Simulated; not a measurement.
C$_{3}$H$_{7}$FN$_{2}$ (`CC(=N)C(N)F`), relaxed with RKS PBE0-D4/def2-TZVP from a PBE-D4/def2-SVP geometry. The force threshold is 0.005 eV/Å; the program also tests the step.

Charge 0, multiplicity 1.

Start:

```xyz
13

C    -0.516   -0.078   -1.768
C    -0.341   -0.481   -0.331
N    -0.981   -1.478    0.160
C     0.674    0.341    0.481
N     0.448    0.224    1.871
F     0.626    1.683    0.011
H    -0.876    0.968   -1.835
H    -1.231   -0.761   -2.260
H     0.455   -0.106   -2.307
H    -0.699   -1.580    1.156
H     1.705   -0.014    0.247
H     1.191    0.652    2.432
H    -0.456    0.630    2.142
```

**Question.** By how much does the energy fall, and how many steps does the optimiser take? (Best estimate.)

**Answer.** The calculation gave: 1.41 kcal/mol, in 11 steps, 1 of them rejected.

**Question.** Which bonds change most? (An estimate is asked.)

**Answer.** The calculation gave: C4–H11 from 1.115 to 1.096 Å; C2–N3 from 1.282 to 1.264 Å; N3–H10 from 1.040 to 1.022 Å; C1–H9 from 1.111 to 1.094 Å.

**Question.** Give the relaxed structure. (Best estimate.)

**Answer.** The calculation gave: 
```xyz
13

C    -0.509   -0.078   -1.759
C    -0.345   -0.469   -0.328
N    -0.989   -1.442    0.159
C     0.670    0.332    0.478
N     0.456    0.230    1.861
F     0.626    1.664    0.021
H    -0.920    0.930   -1.837
H    -1.169   -0.787   -2.254
H     0.460   -0.059   -2.268
H    -0.731   -1.565    1.141
H     1.681   -0.019    0.240
H     1.203    0.639    2.403
H    -0.432    0.625    2.141
```

Wall time of a run on this molecule (13 atoms): PBE0-D4/def2-TZVP relaxation, 49 s. It ran on 4 threads of Arm Neoverse V1. The host was shared, and the program was a development build.
